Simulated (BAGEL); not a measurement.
**ROHF/def2-SVP (density fitting with qzvpp-jkfit) run of C4H7 (cyclobutyl radical)**

Aim: the vertical doublet–quartet gap of C4H7 (cyclobutyl radical) at ROHF/def2-SVP (density fitting with qzvpp-jkfit), from 2 runs. 

Program for the calculation: BAGEL 1.2.2.

2 further runs of the same task are left out: 2 that didn't finish. Runs told in other sessions of the task aren't counted.

## 1. The structure to begin with

The species is C4H7 (11 atoms), meant as a doublet with charge 0. SMILES: `[CH]1CCC1`. The shape is that of a PBE0-D4/def2-TZVP optimisation.

Bond lengths: C1–C2 1.493 Å, C2–C3 1.552 Å, C1–C4 1.493 Å, C3–C4 1.552 Å, C1–H5 1.083 Å, C2–H6 1.097 Å, C2–H7 1.098 Å, C3–H8 1.090 Å, C3–H9 1.090 Å, C4–H10 1.098 Å, C4–H11 1.097 Å. Some angles: C1–C2–C3 87.8°, C2–C1–C4 94.5°, C2–C3–C4 89.8°, C1–C4–C3 87.8°, C1–C2–H6 115.9°, C1–C2–H7 115.7°, C3–C2–H6 115.1°, C3–C2–H7 114.9°, C2–C1–H5 132.8°, C4–C1–H5 132.8°.

## 2. A single-point energy at ROHF/def2-SVP (density fitting with qzvpp-jkfit)

hf.json reads:

```json
{ "bagel": [

{
  "title": "molecule",
  "basis": "svp",
  "df_basis": "qzvpp-jkfit",
  "angstrom": "true",
  "geometry": [
    { "atom": "C", "xyz": [   -0.334000,    0.671100,   -0.857500 ] },
    { "atom": "C", "xyz": [   -0.005200,    0.938800,    0.573800 ] },
    { "atom": "C", "xyz": [    0.284100,   -0.578000,    0.730100 ] },
    { "atom": "C", "xyz": [   -0.057900,   -0.793200,   -0.768300 ] },
    { "atom": "H", "xyz": [   -0.643200,    1.312600,   -1.673200 ] },
    { "atom": "H", "xyz": [   -0.827300,    1.322400,    1.191300 ] },
    { "atom": "H", "xyz": [    0.856800,    1.594900,    0.749900 ] },
    { "atom": "H", "xyz": [   -0.382800,   -1.093600,    1.421600 ] },
    { "atom": "H", "xyz": [    1.313300,   -0.817400,    0.998700 ] },
    { "atom": "H", "xyz": [    0.773100,   -1.159600,   -1.384700 ] },
    { "atom": "H", "xyz": [   -0.911700,   -1.455000,   -0.961000 ] }
  ]
},
{ "title": "rohf", "nopen": 1 },
{ "title": "print", "file": "orbitals.molden", "orbitals": "true" }

]}
```

The run is started by

```console
$ BAGEL_NUM_THREADS=1 BAGEL hf.json > hf.out
```

The log of the run:

```text
* using 1 threads per process

  ===============================================================
  ===============================================================

  *** Geometry ***

  { "atom" : "C", "xyz" : [     -0.631169,      1.268195,     -1.620440 ] },
  { "atom" : "C", "xyz" : [     -0.009827,      1.774075,      1.084325 ] },
  { "atom" : "C", "xyz" : [      0.536871,     -1.092262,      1.379689 ] },
  { "atom" : "C", "xyz" : [     -0.109415,     -1.498931,     -1.451877 ] },
  { "atom" : "H", "xyz" : [     -1.215472,      2.480455,     -3.161890 ] },
  { "atom" : "H", "xyz" : [     -1.563370,      2.498974,      2.251231 ] },
  { "atom" : "H", "xyz" : [      1.619117,      3.013924,      1.417106 ] },
  { "atom" : "H", "xyz" : [     -0.723387,     -2.066604,      2.686435 ] },
  { "atom" : "H", "xyz" : [      2.481777,     -1.544662,      1.887269 ] },
  { "atom" : "H", "xyz" : [      1.460947,     -2.191326,     -2.616704 ] },
  { "atom" : "H", "xyz" : [     -1.722863,     -2.749552,     -1.816027 ] },

  Number of auxiliary basis functions:      426

  Since a DF basis is specified, we compute 2- and 3-index integrals:
    o Being stored without compression. Storage requirement is 0.028 GB

  Number of basis functions:       91
  Number of electrons      :       31

    * METHOD: MOLECULE                             0.16

  *** Open-shell HF ***

  === Nuclear Repulsion ===
   119.3771760498

      * DIIS with orbital gradients will be used.

  === ROHF iteration (svp) ===
      0       -155.20223041          0.02931709           0.08
      1       -155.32147434          0.01466572           0.08
      2       -155.34305451          0.00747983           0.08
      3       -155.34941458          0.00109531           0.08
      4       -155.34983469          0.00015415           0.08
      5       -155.34992341          0.00005789           0.07
      6       -155.34993575          0.00001172           0.08
      7       -155.34993905          0.00000444           0.08
      8       -155.34993973          0.00000145           0.07
      9       -155.34993992          0.00000046           0.08
     10       -155.34993997          0.00000025           0.08
     11       -155.34993996          0.00000010           0.08
     12       -155.34993997          0.00000003           0.07
     13       -155.34993997          0.00000001           0.08
     14       -155.34993997          0.00000000           0.08
    * SCF iteration converged.

    * S^2 (ROHF) is 0.7500

    * Permanent dipole moment:
           (   -0.019024,     0.028473,    -0.035979) a.u.

    * METHOD: ROHF                                 1.24

    * METHOD: PRINT                                0.01

  ===============================================================
```

It took 1.6 s on 1 thread of Arm Neoverse V2, shared host; peak memory 0.11 GiB.

## 3. The quartet at the same level

hf.json: that of step 2 with these lines changed.

```diff
@@ -6,3 +6,3 @@
   "df_basis": "qzvpp-jkfit",
-  "angstrom": "true",
+  "angstrom": true,
   "geometry": [
@@ -21,4 +21,11 @@
 },
-{ "title": "rohf", "nopen": 1 },
-{ "title": "print", "file": "orbitals.molden", "orbitals": "true" }
+{
+  "title": "rohf",
+  "nopen": 3
+},
+{
+  "title": "print",
+  "file": "orbitals.molden",
+  "orbitals": true
+}
```

The run is started by

```console
$ BAGEL_NUM_THREADS=1 BAGEL hf.json > hf.out
```

The log of the run:

```text
* using 1 threads per process

  ===============================================================
  ===============================================================

  *** Geometry ***

  { "atom" : "C", "xyz" : [     -0.631169,      1.268195,     -1.620440 ] },
  { "atom" : "C", "xyz" : [     -0.009827,      1.774075,      1.084325 ] },
  { "atom" : "C", "xyz" : [      0.536871,     -1.092262,      1.379689 ] },
  { "atom" : "C", "xyz" : [     -0.109415,     -1.498931,     -1.451877 ] },
  { "atom" : "H", "xyz" : [     -1.215472,      2.480455,     -3.161890 ] },
  { "atom" : "H", "xyz" : [     -1.563370,      2.498974,      2.251231 ] },
  { "atom" : "H", "xyz" : [      1.619117,      3.013924,      1.417106 ] },
  { "atom" : "H", "xyz" : [     -0.723387,     -2.066604,      2.686435 ] },
  { "atom" : "H", "xyz" : [      2.481777,     -1.544662,      1.887269 ] },
  { "atom" : "H", "xyz" : [      1.460947,     -2.191326,     -2.616704 ] },
  { "atom" : "H", "xyz" : [     -1.722863,     -2.749552,     -1.816027 ] },

  Number of auxiliary basis functions:      426

  Since a DF basis is specified, we compute 2- and 3-index integrals:
    o Being stored without compression. Storage requirement is 0.028 GB

  Number of basis functions:       91
  Number of electrons      :       31

    * METHOD: MOLECULE                             0.16

  *** Open-shell HF ***

  === Nuclear Repulsion ===
   119.3771760498

      * DIIS with orbital gradients will be used.

  === ROHF iteration (svp) ===
      0       -154.81109504          0.02461417           0.07
      1       -154.91990095          0.01507161           0.07
      2       -154.94507725          0.00763732           0.07
      3       -154.95568265          0.00199673           0.08
      4       -154.96078881          0.00096626           0.08
      5       -154.96485335          0.00062755           0.08
      6       -154.96724138          0.00032778           0.08
      7       -154.96751127          0.00023665           0.08
      8       -154.96767812          0.00007185           0.08
      9       -154.96767390          0.00007167           0.08
[... 49 lines of this table left out ...]
     59       -154.96768681          0.00000002           0.08
     60       -154.96768681          0.00000002           0.08
     61       -154.96768681          0.00000001           0.08
     62       -154.96768681          0.00000001           0.08
    * SCF iteration converged.

    * S^2 (ROHF) is 3.7500

    * Permanent dipole moment:
           (    0.436778,    -0.916380,     1.165356) a.u.

    * METHOD: ROHF                                 4.89

    * METHOD: PRINT                                0.01

  ===============================================================
```

Wall time 5.4 s (1 thread of Arm Neoverse V2, shared host); peak memory 0.11 GiB.

## 4. Summary of results

At ROHF/def2-SVP (density fitting with qzvpp-jkfit):

| quantity | value |
| --- | --- |
| doublet: total energy | -155.34994 Eh |
| doublet: dipole moment | 0.13 D |
| doublet: ⟨S²⟩ | 0.750 |
| quartet: total energy | -154.96769 Eh |
| quartet: dipole moment | 3.93 D |
| quartet: ⟨S²⟩ | 3.750 |
| vertical energy of the quartet above the doublet | 10.402 eV |

At this shape the quartet lies 10.40 eV (1004 kJ/mol) above the doublet.
